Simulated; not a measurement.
Input for the program: U-r2SCAN/cc-pVTZ on LiH, a point of a bond scan (R = 2.147 Å).

Input:
```yaml
crystal:
  periodic: [false, false, false]
  atoms:
    - {symbol: Li, position_ang: [-0.00000000, -0.00000000, -0.39767504]}
    - {symbol: H, position_ang: [0.00000000, 0.00000000, 1.74977018]}
basis:
  gaussian:
    orbitals: cc-pVTZ
hamiltonian:
  xc: {name: r2SCAN}
magnetization: {spin_polarized: true, initial_magnetization: 0}
```

It printed:

```
Functional definition: r2SCAN
[...]
integrals: 0.01 GiB planned
188 factors; their error is unknown
mean field: 0.10 GiB planned
mean field evaluation 1: about -217.7525 eV, gradient 9.6e0 eV
mean field evaluation 2: about -217.3329 eV, gradient 9.2e0 eV
mean field evaluation 4: about -218.9979 eV, gradient 1.6e-1 eV
mean field evaluation 8: about -218.9951 eV, gradient 1.9e-3 eV
mean field evaluation 16: about -218.7645 eV, gradient 1.4e0 eV
mean field -218.99506905 eV, -8.0479203475 hartree, gradient 6.3e-6 eV, S^2 0.000000; 1 other end points of the search recorded, 0 dependent functions left out
reference -218.99510573 eV, -8.0479216955 hartree; 2, 2 occupied and 42, 42 virtual orbitals, 188 factors
Total energy: -218.99510573 eV, -8.0479216955 hartree
```

Self-consistency was reached.

Cost: around 1.2 core-seconds (rough).
